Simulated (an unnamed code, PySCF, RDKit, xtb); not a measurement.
# CH2FS−: a search for the lowest isomer

Given the formula CH2FS− (charge -1) and nothing else, which arrangement of the atoms is the most stable in the gas at 298.15 K, and what are its properties?

Plan: many cheap relaxations first (GFN2-xTB), then density-functional screening, relaxation at B3LYP-D3(BJ)/def2-SVPD, vibrations and a final energy. The numbers are computed, not measured.

8 further runs of the same task are left out: 8 set aside as unsound or not needed.

### Step 1. Candidates

A program enumerates the bonding patterns with one Lewis structure each (two rings at most, one unusual centre or charged pair), with their diastereomers. O–O, O–halogen and N–halogen bonds and N–N–N chains are not drawn. That gives 4 candidates.

| label | SMILES | spin |
| --- | --- | --- |
| c416 | F[CH-]S | singlet |
| c937 | [CH-]=[SH]F | singlet |
| c964 | [CH2-]SF | singlet |
| c970 | FC[S-] | singlet |

Candidates are built by distance geometry, with a force field where one applies, in up to four conformers (letters a to d). 6 starts with atoms placed at random are added, to find patterns that the rules miss.

### Step 2. Cheap relaxation of all starts

All 10 starts are relaxed the same way. One of them, c443 (atoms placed at random), in full:

Input file start.xyz:

```xyz
5
c443
C      0.562930     0.598320    -1.149030
F      1.217290    -0.422930    -1.382340
S      1.069240     0.997110     1.175850
H     -0.576240     1.783250     0.647060
H      0.638600    -0.302260    -0.882660
```

Started as:

```sh
xtb start.xyz --gfn 2 --opt --chrg -1
```

The program printed, cut to the lines that bear on the results:

```text
* xtb version 6.7.1
[...]
          :  # basis functions                  20          :
[...]
          :  # electrons                        20          :
[...]
          :  Hamiltonian                  GFN2-xTB          :
[...]
          :  net charge                         -1          :
          :  unpaired electrons                  0          :
[...]
   *** convergence criteria satisfied after 59 iterations ***
[...]
   *** GEOMETRY OPTIMIZATION CONVERGED AFTER 36 ITERATIONS ***
[...]
   *** convergence criteria satisfied after 3 iterations ***
[...]
         ::                     SUMMARY                     ::
         :::::::::::::::::::::::::::::::::::::::::::::::::::::
         :: total energy             -11.283880157000 Eh    ::
         :: gradient norm              0.000782102753 Eh/a0 ::
         :: HOMO-LUMO gap              3.876055961746 eV    ::
         ::.................................................::
         :: SCC energy               -11.317066965736 Eh    ::
         :: -> isotropic ES            0.145401966992 Eh    ::
         :: -> anisotropic ES         -0.009091634434 Eh    ::
         :: -> anisotropic XC         -0.000475196643 Eh    ::
         :: -> dispersion             -0.002254453364 Eh    ::
         :: repulsion energy           0.033186808736 Eh    ::
         :: add. restraining           0.000000000000 Eh    ::
         :: total charge              -1.000000000000 e     ::
         :::::::::::::::::::::::::::::::::::::::::::::::::::::
[...]
        10        2.0000           -0.1143302              -3.1111 (HOMO)
        11                          0.0281122               0.7650 (LUMO)
[...]
     #   Z          covCN         q      C6AA      α(0)
     1   6          2.665    -0.064    29.574     8.898
     2   9          0.789    -0.394    13.440     4.331
     3  16          1.906    -0.546   165.869    21.677
     4   1          0.922     0.096     1.824     2.112
     5   1          0.921    -0.092     5.287     3.596
[...]
     #   Z sym  total        # sym  WBO       # sym  WBO       # sym  WBO
 ---------------------------------------------------------------------------
     1   6      2.944 --     3      1.118     5      0.963     2      0.843
     2   9      0.893 --     1      0.843
     3  16      2.139 --     1      1.118     4      0.965
     4   1      0.991 --     3      0.965
     5   1      0.992 --     1      0.963
 ---------------------------------------------------------------------------
[...]
molecular dipole:
                 x           y           z       tot (Debye)
 q only:       -1.695      -0.408       0.474
   full:       -1.491      -0.718       0.391       4.322
molecular quadrupole (traceless):
[...]
          | TOTAL ENERGY              -11.283880157000 Eh   |
          | GRADIENT NORM               0.000782102753 Eh/α |
          | HOMO-LUMO GAP               3.876055961746 eV   |
           -------------------------------------------------
[...]
```

### Step 3. What the search left

9 of the 10 relaxations converged; 3 ended on a minimum already found. 6 distinct structures remain:

| label | start | SMILES after | spin | energy (kcal/mol) | note |
| --- | --- | --- | --- | --- | --- |
| c970a | drawn | FC[S-] | singlet | 0.0 |  |
| c964a | drawn | [CH2][S].[F] ‡ | singlet | 23.1 | loosely bound |
| c416a | drawn and random | F[CH-]S | singlet | 38.6 |  |
| c432 | random | F[CH-]S | singlet | 42.0 |  |
| c273 | random | F.[CH-]=S | singlet | 59.3 | loosely bound |
| c937a | drawn | [CH][SH].[F] ‡ | singlet | 71.3 | fell apart |

‡ marks the bonded skeleton alone, with all bonds drawn single: no Lewis structure was assigned that passes a check against the bond lengths.

### Step 4. Screening with a density functional

A choice of the minima (the low ones first, few conformers of a pattern, up to a cap) and the lowest that fell apart get a single point at r2SCAN-D4/def2-SVPD on the tight-binding geometry, and one at HF/STO-3G for comparison. The lowest singlets are also tried as triplets at the same geometry (label ending in t). The first, c970a:

Input file input.yaml:

```yaml
crystal:
  periodic: [false, false, false]
  atoms:
    - {symbol: C, position_ang: [0.782649, -1.393197, 0.386052]}
    - {symbol: F, position_ang: [-0.259622, -0.641528, 0.982399]}
    - {symbol: S, position_ang: [1.637826, -2.513003, 1.445903]}
    - {symbol: H, position_ang: [1.462922, -0.628403, -0.023749]}
    - {symbol: H, position_ang: [0.288384, -1.923261, -0.443702]}
basis:
  gaussian: {orbitals: def2-SVPD}
total_charge: -1
magnetization: {spin_polarized: false, initial_magnetization: 0}
hamiltonian: {xc: {name: r2SCAN}, dispersion: d4}
scf: {lower_state_search: "off"}
```

Started as:

```sh
dft run input.yaml --threads 2 --pin off --max-ram 4350MiB --events-out events.jsonl --progress --plain --runs-dir runs
```

The program printed, cut to the lines that bear on the results:

```text
Warning: RAYON_NUM_THREADS=2 ignored (pool sized by the plan → 2); use --threads N
Functional definition: r2SCAN
  name "r2SCAN"
[...]
752 factors; their error is unknown
[...]
mean field -14614.27379288 eV, -537.0646559777 hartree, gradient 9.7e-6 eV, S^2 0.000000; 0 other end points of the search recorded, 0 dependent functions left out
reference -14614.27380523 eV, -537.0646564318 hartree; 17, 17 occupied and 69, 69 virtual orbitals, 752 factors
Total energy: -14614.29174567 eV, -537.0653157306 hartree
Checks for a lower state left out: stability, starts, cluster_reference, orbital_swaps, neighbouring_geometries, increment
```

Wall time 1.3 s (2 threads of Arm Neoverse V1, shared host).

Relative energies in kcal/mol, each column from its lowest structure that stays in one piece:

| label | SMILES | spin | GFN2-xTB | HF/STO-3G | r2SCAN-D4/def2-SVPD |
| --- | --- | --- | --- | --- | --- |
| c970a | FC[S-] | singlet | 0.0 | 0.0 | 0.0 |
| c964a | [CH2][S].[F] ‡ | singlet | 23.1 | 81.5 | 22.2 |
| c432 | F[CH-]S | singlet | 42.0 | 34.9 | 46.3 |
| c416a | F[CH-]S | singlet | 38.6 | 31.2 | 48.5 |
| c937a | [CH][SH].[F] ‡ | singlet | 71.3 | 195.4 | 67.7 |
| c964at | [CH2][S].[F] ‡ | triplet | – | – | 85.8 |
| c970at | FC[S-] | triplet | – | – | 88.7 |
| c432t | F[CH-]S | triplet | – | – | 113.2 |

‡ marks the bonded skeleton alone, with all bonds drawn single: no Lewis structure was assigned that passes a check against the bond lengths.

### Step 5. Relaxing the best candidates

3 candidates are relaxed at B3LYP-D3(BJ)/def2-SVPD (chosen among the lowest in one piece). The first, c970a:

Input file input.yaml:

```yaml
basis:
  gaussian:
    orbitals: def2-SVPD
crystal:
  periodic: [false, false, false]
  atoms:
    - {symbol: C, position_ang: [0.782649, -1.393197, 0.386052]}
    - {symbol: F, position_ang: [-0.259622, -0.641528, 0.982399]}
    - {symbol: S, position_ang: [1.637826, -2.513003, 1.445903]}
    - {symbol: H, position_ang: [1.462922, -0.628403, -0.023749]}
    - {symbol: H, position_ang: [0.288384, -1.923261, -0.443702]}
total_charge: -1
hamiltonian:
  xc: {name: B3LYP}
  dispersion: d3bj
scf:
  lower_state_search: off
relax:
  f_tol: 0.003
```

Started as:

```sh
dft run input.yaml --threads 2 --pin off --max-ram 4350MiB --events-out events.jsonl --progress --plain --runs-dir runs
```

The program printed, cut to the lines that bear on the results:

```text
Warning: RAYON_NUM_THREADS=2 ignored (pool sized by the plan → 2); use --threads N
[...]
Functional definition: B3LYP
  name "B3LYP"
[...]
757 factors; their error is unknown
[...]
mean field -14617.44353240 eV, -537.1811417567 hartree, gradient 3.3e-6 eV, S^2 0.000000; 0 other end points of the search recorded, 0 dependent functions left out
[...]
reference -14617.44374961 eV, -537.1811497390 hartree; 17, 17 occupied and 69, 69 virtual orbitals, 757 factors
relax step   1: F+E_penalty+E_count = -14617.56481923 eV  Δ(F+E_penalty+E_count) = +0.000e0 eV  max|allowed force component| = 7.459e-1 eV/Å  Δτ_max = 0.0000 Å  (15 SCF iters, accepted)
[...]
relax step   5: F+E_penalty+E_count = -14617.59370878 eV  Δ(F+E_penalty+E_count) = -1.388e-4 eV  max|allowed force component| = 1.163e-2 eV/Å  Δτ_max = 0.0027 Å  (21 SCF iters, accepted)
[...]
relax step   6: F+E_penalty+E_count = -14617.59371110 eV  Δ(F+E_penalty+E_count) = -2.317e-6 eV  max|allowed force component| = 9.987e-4 eV/Å  Δτ_max = 0.0002 Å  (12 SCF iters, accepted)
Total energy: -14617.59392843 eV, -537.1866687087 hartree
Atom 0 at     0.798304    -1.402785     0.372412 Å, force     0.000198     0.000070    -0.000818 eV/Å
Atom 1 at    -0.274671    -0.632927     0.998624 Å, force     0.000103     0.000010    -0.000299 eV/Å
Atom 2 at     1.642883    -2.524549     1.467790 Å, force     0.000252    -0.000342     0.000359 eV/Å
Atom 3 at     1.460903    -0.621202    -0.035413 Å, force    -0.000999    -0.000664     0.000123 eV/Å
Atom 4 at     0.284741    -1.917929    -0.456509 Å, force     0.000446     0.000925     0.000635 eV/Å
Dipole moment:    -0.271190     0.407065    -0.496059 e Å
Checks for a lower state left out: stability, starts, cluster_reference, orbital_swaps, neighbouring_geometries, increment
```

Run time: 6.3 s. Hardware: 2 threads of Arm Neoverse V1, shared host.

Energy change by step (eV): 0.0000, -0.0203, -0.0281, -0.0288, -0.0289, -0.0289.

After the run. Bond lengths: C1–F2 1.462 Å, C1–S3 1.781 Å, C1–H4 1.103 Å, C1–H5 1.103 Å. Angles: F2–C1–S3 114.6°, F2–C1–H4 103.1°, F2–C1–H5 103.1°, S3–C1–H4 112.9°, S3–C1–H5 112.9°, H4–C1–H5 109.4°.

### Step 6. The relaxed candidates

| label | spin | r2SCAN-D4/def2-SVPD (kcal/mol) | B3LYP-D3(BJ)/def2-SVPD, relaxed (kcal/mol) | time |
| --- | --- | --- | --- | --- |
| c970a | singlet | 0.0 | 0.0 | 6.3 s |
| c964a | singlet | 22.2 | 21.9 | 8.7 s |
| c432 | singlet | 46.3 | 46.4 | 9.6 s |

c970a: Bond lengths: C1–F2 1.462 Å, C1–S3 1.781 Å, C1–H4 1.103 Å, C1–H5 1.103 Å. Angles: F2–C1–S3 114.6°, F2–C1–H4 103.1°, F2–C1–H5 103.1°, S3–C1–H4 112.9°, S3–C1–H5 112.9°, H4–C1–H5 109.4°.

c964a: Bond lengths: C1–S3 1.634 Å, C1–H4 1.100 Å, C1–H5 1.100 Å. Angles: S3–C1–H4 121.9°, S3–C1–H5 121.9°, H4–C1–H5 115.1°. A long bond or contact: F2–S3 2.090 Å.

c432: Bond lengths: C1–F2 1.479 Å, C1–S3 1.777 Å, C1–H4 1.105 Å, S3–H5 1.410 Å. Angles: F2–C1–S3 109.6°, F2–C1–H4 101.8°, S3–C1–H4 108.6°, C1–S3–H5 110.4°.

### Step 7. Vibrations and thermal terms

The lowest few in one piece go on as finalists. Harmonic vibrations at B3LYP-D3(BJ)/def2-SVPD test each finalist and give the zero-point energy and the thermal terms. The first, c970a:

Input file input.yaml:

```yaml
crystal:
  periodic: [false, false, false]
  atoms:
    - {symbol: C, position_ang: [0.798304, -1.402785, 0.372412]}
    - {symbol: F, position_ang: [-0.274671, -0.632927, 0.998624]}
    - {symbol: S, position_ang: [1.642883, -2.524549, 1.467790]}
    - {symbol: H, position_ang: [1.460903, -0.621202, -0.035413]}
    - {symbol: H, position_ang: [0.284741, -1.917929, -0.456509]}
basis:
  gaussian: {orbitals: def2-SVPD}
hamiltonian: {xc: {name: B3LYP}, dispersion: d3bj}
scf: {lower_state_search: "off"}
total_charge: -1
phonons: {}
```

Started as:

```sh
dft run input.yaml --threads 2 --pin off --max-ram 4350MiB --events-out events.jsonl --progress --plain --runs-dir runs
```

The program printed, cut to the lines that bear on the results:

```text
Warning: RAYON_NUM_THREADS=2 ignored (pool sized by the plan → 2); use --threads N
Functional definition: B3LYP
  name "B3LYP"
[...]
757 factors; their error is unknown
[...]
mean field -14617.47293191 eV, -537.1822221688 hartree, gradient 6.1e-6 eV, S^2 0.000000; 0 other end points of the search recorded, 0 dependent functions left out
[...]
reference -14617.47314922 eV, -537.1822301546 hartree; 17, 17 occupied and 69, 69 virtual orbitals, 757 factors
[...]
757 factors; their error is unknown
mean field -14617.47286343 eV, -537.1822196521 hartree, gradient 8.6e-7 eV, S^2 0.000000; 0 other end points of the search recorded, 0 dependent functions left out
[...]
reference -14617.47308069 eV, -537.1822276361 hartree; 17, 17 occupied and 69, 69 virtual orbitals, 757 factors
[...]
757 factors; their error is unknown
[...]
reference -14617.47313071 eV, -537.1822294743 hartree; 17, 17 occupied and 69, 69 virtual orbitals, 757 factors
Total energy: -14617.59392843 eV, -537.1866687087 hartree
Atom 0 at     0.798304    -1.402785     0.372412 Å, force     0.000203     0.000082    -0.000820 eV/Å
Atom 1 at    -0.274671    -0.632927     0.998624 Å, force     0.000104     0.000004    -0.000303 eV/Å
Atom 2 at     1.642883    -2.524549     1.467790 Å, force     0.000249    -0.000341     0.000354 eV/Å
Atom 3 at     1.460903    -0.621202    -0.035413 Å, force    -0.001007    -0.000676     0.000123 eV/Å
Atom 4 at     0.284741    -1.917929    -0.456509 Å, force     0.000451     0.000931     0.000645 eV/Å
Dipole moment:    -0.271189     0.407064    -0.496059 e Å
Vibrations: 353.83 736.44 786.35 918.20 1186.46 1299.04 1433.25 2984.88 3032.14 cm⁻¹, zero-point energy 0.789195 eV
Checks for a lower state left out: stability, starts, cluster_reference, orbital_swaps, neighbouring_geometries, increment
```

Wall time 15 s (2 threads of Arm Neoverse V1, shared host).

### Step 8. Zero-point energy and free-energy terms

At 298.15 K and 1 atm, ideal gas, rigid rotor and harmonic oscillator:

| label | SMILES | spin | point group | lowest mode (cm⁻¹) | zero-point (kcal/mol) | G − E (kcal/mol) |
| --- | --- | --- | --- | --- | --- | --- |
| c970a | FC[S-] | singlet | Cs | 354 | 18.2 | 2.0 |
| c964a | C=S.[F-] | singlet | Cs | 193 | 16.3 | -0.4 |
| c432 | F[CH-]S | singlet | C1 | 342 | 14.7 | -2.0 |

Chiral structures get −RT ln 2 for their mirror image.

### Step 9. Last filter: a higher level

Each finalist gets a single point at CCSD(T)/def2-TZVPPD.

c970a, CCSD(T)/def2-TZVPPD:

Edit input.yaml of step 7 so:

```diff
@@ -9,6 +9,7 @@
 basis:
-  gaussian: {orbitals: def2-SVPD}
-hamiltonian: {xc: {name: B3LYP}, dispersion: d3bj}
-scf: {lower_state_search: "off"}
+  gaussian:
+    orbitals: def2-TZVPPD.json
 total_charge: -1
-phonons: {}
+correlation:
+  method: ccsd_t
+  frozen_orbitals: {S: 5, F: 1, H: 0, C: 1}
```

The basis set def2-TZVPPD is read from a file made from the Basis Set Exchange's data (not shown).

Started as:

```sh
dft run input.yaml --threads 2 --pin off --max-ram 4350MiB --events-out events.jsonl --progress --plain --runs-dir runs
```

The program printed, cut to the lines that bear on the results:

```text
Warning: RAYON_NUM_THREADS=2 ignored (pool sized by the plan → 2); use --threads N
Functional definition: HF
  name "HF"
[...]
969 factors; integrals over basis functions are off by at most 5.5e-4 eV
[...]
mean field -14587.43247625 eV, -536.0782557854 hartree, gradient 5.5e-6 eV, S^2 0.000000; 0 other end points of the search recorded, 0 dependent functions left out
7 core orbitals not correlated: weight in the atoms' cores, before any rotation towards them, 1.000 or more for the frozen orbitals, at most 0.000 for the correlated occupied ones
reference -14587.43247625 eV, -536.0782557854 hartree; 10, 10 occupied and 145, 145 virtual orbitals, 969 factors
second order -16.72597214 eV of doubles, -0.00000000 eV of singles
cycle   1  -16.85596728 eV  change   -1.3e-1 eV  update   9.6e-2
[...]
cycle  11  -17.34418304 eV  change    1.9e-5 eV  update   8.0e-6
perturbative correction -0.72089955 eV, -0.0264925697 hartree
Total energy: -14605.49755884 eV, -536.7421353254 hartree
```

It took 14 s on 2 threads of Arm Neoverse V1, shared host; peak memory 0.89 GiB.

### Step 10. c964a at CCSD(T)/def2-TZVPPD

Input file input.yaml:

```yaml
crystal:
  periodic: [false, false, false]
  atoms:
    - {symbol: C, position_ang: [0.290482, -0.968238, 0.225665]}
    - {symbol: F, position_ang: [2.457112, -2.910867, 1.340317]}
    - {symbol: S, position_ang: [0.656095, -2.556263, 0.341585]}
    - {symbol: H, position_ang: [0.705889, -0.333327, -0.571407]}
    - {symbol: H, position_ang: [-0.208554, -0.426029, 1.042952]}
basis:
  gaussian: {orbitals: def2-TZVPPD.json}
total_charge: -1
correlation: {method: ccsd_t, frozen_orbitals: {S: 5, F: 1, H: 0, C: 1}}
```

The basis set def2-TZVPPD is read from a file made from the Basis Set Exchange's data (not shown).

Started as:

```sh
dft run input.yaml --threads 2 --pin off --max-ram 4350MiB --events-out events.jsonl --progress --plain --runs-dir runs
```

The program printed, cut to the lines that bear on the results:

```text
Warning: RAYON_NUM_THREADS=2 ignored (pool sized by the plan → 2); use --threads N
Functional definition: HF
  name "HF"
[...]
959 factors; integrals over basis functions are off by at most 9.2e-4 eV
[...]
mean field -14585.84470295 eV, -536.0199061927 hartree, gradient 1.7e-6 eV, S^2 0.000000; 0 other end points of the search recorded, 0 dependent functions left out; unrestricted orbitals would lower it
7 core orbitals not correlated: weight in the atoms' cores, before any rotation towards them, 1.000 or more for the frozen orbitals, at most 0.000 for the correlated occupied ones
reference -14585.84470295 eV, -536.0199061927 hartree; 10, 10 occupied and 145, 145 virtual orbitals, 959 factors
second order -17.41159911 eV of doubles, -0.00000000 eV of singles
cycle   1  -17.15449376 eV  change    2.6e-1 eV  update   1.4e-1
[...]
cycle  13  -17.80223086 eV  change   -1.5e-5 eV  update   7.3e-6
perturbative correction -0.86744901 eV, -0.0318781632 hartree
Total energy: -14604.51438282 eV, -536.7060042732 hartree
```

Run time: 29 s. Hardware: 2 threads of Arm Neoverse V1, shared host; peak memory 1.2 GiB.

For c964a the log finds that unrestricted Hartree-Fock orbitals lie lower, a sign to watch the closed-shell reference there.

### Step 11. Free energies and the winner

Energies in kcal/mol from c970a; G adds the thermal terms to the CCSD(T)/def2-TZVPPD energy. The columns left of the relaxed level are at the tight-binding geometries.

| label | SMILES | spin | GFN2-xTB | HF/STO-3G | r2SCAN-D4/def2-SVPD | B3LYP-D3(BJ)/def2-SVPD | HF/def2-TZVPPD | MP2/def2-TZVPPD | CCSD(T)/def2-TZVPPD | G | share at equilibrium | T1 |
| --- | --- | --- | --- | --- | --- | --- | --- | --- | --- | --- | --- | --- |
| c970a | FC[S-] | singlet | 0.0 | 0.0 | 0.0 | 0.0 | 0.0 | 0.0 | 0.0 | 0.0 | 100.0 % | 0.014 |
| c964a | C=S.[F-] | singlet | 23.1 | 81.5 | 22.2 | 21.9 | 36.6 | 20.8 | 22.7 | 20.2 | < 0.1 % | 0.019 |
| c432 | F[CH-]S | singlet | 42.0 | 34.9 | 46.3 | 46.4 | 50.1 | 47.1 | 45.3 | 41.3 | < 0.1 % | 0.017 |

Lowest found: c970a, `FC[S-]`, a singlet of point group Cs. Bond lengths: C1–F2 1.462 Å, C1–S3 1.781 Å, C1–H4 1.103 Å, C1–H5 1.103 Å. Angles: F2–C1–S3 114.6°, F2–C1–H4 103.1°, F2–C1–H5 103.1°, S3–C1–H4 112.9°, S3–C1–H5 112.9°, H4–C1–H5 109.4°.

```xyz
5

C     0.7983   -1.4028    0.3724
F    -0.2747   -0.6329    0.9986
S     1.6429   -2.5245    1.4678
H     1.4609   -0.6212   -0.0354
H     0.2847   -1.9179   -0.4565
```

### Step 12. Density, orbitals and dipole (PBE0/def2-TZVPD)

Input file input.yaml:

```yaml
crystal:
  periodic: [false, false, false]
  atoms:
    - {symbol: C, position_ang: [0.798304, -1.402785, 0.372412]}
    - {symbol: F, position_ang: [-0.274671, -0.632927, 0.998624]}
    - {symbol: S, position_ang: [1.642883, -2.524549, 1.467790]}
    - {symbol: H, position_ang: [1.460903, -0.621202, -0.035413]}
    - {symbol: H, position_ang: [0.284741, -1.917929, -0.456509]}
basis:
  gaussian: {orbitals: def2-TZVPD}
total_charge: -1
hamiltonian: {xc: pbe0}
output: {forces: true, orbitals: {seedname: orbitals}}
```

Started as:

```sh
dft run input.yaml --threads 2 --pin off --max-ram 4350MiB --events-out events.jsonl --progress --plain --runs-dir runs
```

The program printed, cut to the lines that bear on the results:

```text
Warning: RAYON_NUM_THREADS=2 ignored (pool sized by the plan → 2); use --threads N
Functional definition: PBE0
  name "PBE0"
[...]
788 factors; their error is unknown
[...]
mean field -14617.00073080 eV, -537.1648690978 hartree, gradient 1.4e-5 eV, S^2 0.000000; 0 other end points of the search recorded, 0 dependent functions left out
[...]
reference -14617.00076685 eV, -537.1648704229 hartree; 17, 17 occupied and 124, 124 virtual orbitals, 788 factors
Total energy: -14617.00076685 eV, -537.1648704229 hartree
Atom 0 at     0.798304    -1.402785     0.372412 Å, force    -0.084415     0.006587     0.215495 eV/Å
Atom 1 at    -0.274671    -0.632927     0.998624 Å, force     0.328338    -0.238635    -0.182224 eV/Å
Atom 2 at     1.642883    -2.524549     1.467790 Å, force    -0.240452     0.322962    -0.322926 eV/Å
Atom 3 at     1.460903    -0.621202    -0.035413 Å, force    -0.124597    -0.180913     0.100840 eV/Å
Atom 4 at     0.284741    -1.917929    -0.456509 Å, force     0.121127     0.089999     0.188815 eV/Å
Dipole moment:    -0.280032     0.412266    -0.487379 e Å
```

Run time: 2.6 s. Hardware: 2 threads of Arm Neoverse V1, shared host.

[end of part 1 of 2]
